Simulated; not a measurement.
Input file:

```yaml
crystal:
  periodic: [false, false, false]
  atoms:
    - {symbol: B, position_ang: [0.000000, -0.373788, 1.559853]}
    - {symbol: N, position_ang: [0.000000, 0.176426, -1.422728]}
    - {symbol: H, position_ang: [0.000000, 1.557507, 3.040018]}
basis:
  gaussian: {orbitals: 6-31G, point_charges: [{charge: -1.00, position_ang: [4.161, -0.844, -0.342]}]}
magnetization: {spin_polarized: false, initial_magnetization: 3}
correlation: {method: dmrg, electrons: outside_noble_gas}
```

```sh
$ dft run in.yaml --threads 1 --pin off --events-out ev --progress --plain --max-ram 2393MiB
```

(1) One thing in this input was set wrong on purpose, beside settings that are merely unusual. What is the gravest fault, and what does the program do?

## Answers

(1) A method name that the input doesn't accept. How the run ends: refused.
```
Error: YAML parse error: error: line 10 column 23: unknown variant `dmrg`, expected one of mp2, rpa, ccsd, ccsd_t, bccd, bccd_t, ccsdt, ccsdt_q, ccsdt_q_b, ccsdtq, fci, sc_nevpt2, fic_nevpt4_sd, fic_mrcisd_q, fic_mrcisd_q_relaxed
  --> <input>:10:23
   |
 8 |   gaussian: {orbitals: 6-31G, point_charges: [{charge: -1.00, position_ang: [4.161, -0.…
 9 | magnetization: {spin_polarized: false, initial_magnetization: 3}
10 | correlation: {method: dmrg, electrons: outside_noble_gas}
   |                       ^ unknown variant `dmrg`, expected one of mp2, rpa, ccsd, ccsd_t, bccd, bccd_t, ccsdt, ccsdt_q, ccsdt_q_b, ccsdtq, fci, sc_nevpt2, fic_nevpt4_sd, fic_mrcisd_q, fic_mrcisd_q_relaxed
```

Timing: the CCSD(T)/6-31G run behind this (3 atoms in its input) lasted 0.03 s of wall time on one thread of Intel Xeon Platinum 8581C. The host was shared with other jobs. The program was a development build.
